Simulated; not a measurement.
Diamond-structure Ge

Level of theory: LDA (PAW).

Numerical settings: plane-wave cutoff 500 eV, 18×18×1 k mesh (along the axes of the cell as run), Fermi–Dirac smearing 0.05 eV, scalar-relativistic PAW data made under PBE.

Cell: relaxed at this level.

```
Item                                  Value
--------------------------------  ---------
surface energy of the (111) face  1.34 J/m²
work function of the (111) face     4.81 eV
```

The slab of 12 atoms is relaxed and unreconstructed.

Static lattice: no zero-point or thermal effects.

Cost on a shared machine: roughly 8 core-minutes.

The program is a code for electronic structure.
